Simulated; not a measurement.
## Match the barriers

Saddle point of C2H4Cl2, closed shell (C₂H₄Cl₂ (CC(Cl)Cl) → C₂H₃Cl (C=CCl) + HCl; bonds formed: Cl1–H8; bonds broken: Cl1–C2, C5–H8), PBE0-D4/def2-TZVP structure:

```tsv
atom	x (Å)	y (Å)	z (Å)
Cl1	-1.6775	-0.4836	1.5045
C2	-0.2968	0.0653	-0.7068
H3	-0.8298	-0.8068	-1.0621
Cl4	-0.8895	1.5206	-1.2611
C5	0.8293	-0.0230	0.1229
H6	1.4248	0.8736	0.2528
H7	1.3661	-0.9673	0.0722
H8	0.0734	-0.1786	1.0775
```

Computed with an electronic-structure code (basis: def2-TZVPP, with def2-QZVPP for the basis limit); correlated methods freeze the cores. Extrapolation: Hartree–Fock as exp(−7.88 √X), correlation as X^−2.97. Four methods, as single points on the PBE0-D4 structures, gave these electronic barriers from the start structure: 205.9, 236.1, 258.3, 274.7 kJ/mol.

Task: The methods were, in alphabetical order, CCSD(T), HF, PBE0-D4, SPW92. Which gave which? (Judge from chemistry; the calculation decides.)

Result: By the calculation: SPW92 205.9; PBE0-D4 236.1; CCSD(T) 258.3; HF 274.7 kJ/mol. For comparison, CCSD(T) at an estimated basis limit (MP2 extrapolated from triple and quadruple zeta, plus CCSD(T) − MP2 in triple zeta) gives 253.7 kJ/mol.

No T1 diagnostic of these runs exceeds 0.028. The T1 diagnostic is large here, which may signal multireference character or strong orbital relaxation, so CCSD(T) is less sure.

For scale, one of the runs: CCSD(T)/def2-TZVPP, 202 basis functions, launched by `dft run in.yaml --threads 4 --pin off --events-out ev --progress --plain --max-ram 9574MiB`. Hardware: 4 CPU threads of a Oxide Virtual Turin-like, shared host. Wall time 28 s; peak host memory 2.5 GiB.
